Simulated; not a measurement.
Species: pyridine, C5H5N, charge 0, multiplicity 1. 
Coordinates optimised at B3LYP-D3(BJ)/def2-TZVP:
```xyz
11

N     -0.0083    -0.0086     1.4115
C      0.0081     0.0084    -1.3785
C     -0.0095     1.1349     0.7265
C      0.0010    -1.1436     0.7127
C      0.0094    -1.1892    -0.6767
C     -0.0015     1.1973    -0.6623
H      0.0145     0.0150    -2.4610
H     -0.0171     2.0459     1.3156
H      0.0018    -2.0618     1.2907
H      0.0168    -2.1411    -1.1908
H     -0.0029     2.1554    -1.1648
```
Charge 0, spin multiplicity 1.

Property: atomisation energy (electronic, to ground-state atoms), in kcal/mol. Cores are frozen in the correlated levels unless marked. UHF or UKS for open shells. Spin-orbit coupling is left out. Non-relativistic. The coupled-cluster limit lacks core correlation, which all-electron functionals hold. Basis-set limits of correlation are two-point, X^-3; Hartree-Fock from the larger set. The bracket is a focal-point correction in the basis named.

```
level                                                     program  atomisation energy (kcal/mol)  rough core time
-------------------------------------------------  --------------  -----------------------------  ---------------
SVWN5/def2-TZVPD                                          unnamed                         1439.9       under 20 s
PBE/def2-TZVPD                                            unnamed                         1284.9       under 20 s
PBE-D4/def2-TZVPD                                 unnamed + dftd4                         1291.1       under 20 s
BHLYP-D3(BJ)/def2-TZVPD                           unnamed + dftd3                         1200.2       under 20 s
r2SCANh/def2-TZVPD                                        unnamed                         1235.2       under 20 s
RI-MP2/CBS(cc-pVTZ,cc-pVQZ)                               unnamed                         1270.6             30 s
CCSD/aug-cc-pVDZ                                          unnamed                         1124.2                -
CCSD(T)/6-31G*                                            unnamed                         1142.6       under 20 s
RI-MP2/CBS(cc-pVTZ,cc-pVQZ)+[CCSD(T)-MP2]/cc-pVDZ         unnamed                         1235.0             40 s
RI-MP2/CBS(cc-pVTZ,cc-pVQZ)+[CCSD(T)-MP2]/cc-pVTZ         unnamed                         1234.4                -
```

Core times are rough, on shared machines, summed over the molecules involved; a dash marks a level read off another run, or run on other hardware, by another program or under a memory cap.

The Hartree-Fock reference is unstable (checked in the largest basis), which strains HF and MP2.
